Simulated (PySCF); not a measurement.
Isomers of C3H6O. Gas-phase values, no solvent. One relaxed conformer stands for each flexible species; it need not be the lowest. Strings in code marks are SMILES.

Computed with M06-2X/def2-TZVP // B3LYP-D3(BJ)/def2-TZVP run with PySCF 2.14.0. Excitations are Tamm–Dancoff values on a coarser integration grid. The basis has no diffuse functions, so Rydberg states are missing or too high.

```csv
species,S1–T1 gap (TDA) (eV),S1 oscillator strength,S1 excitation (TDA) (eV),HOMO (eV)
`CC(C)=O`,0.48,0.000,4.32,-8.86
`C1COC1`,0.45,0.001,7.28,-8.77
`C/C=C/O` (C–C–O–H torsion 180°),1.55,0.000,6.13,-7.59
`C/C=C\O` (C–C–O–H torsion 0°),1.46,0.000,6.20,-7.73
`O(C=C)C` (C–C–O–C torsion 0°),2.68,0.050,7.50,-8.00
`C1CC1O` (H–O–C–C torsion 37°),0.24,0.007,6.90,-8.55
`C[C@@H]1CO1`,0.52,0.004,8.36,-9.50
```
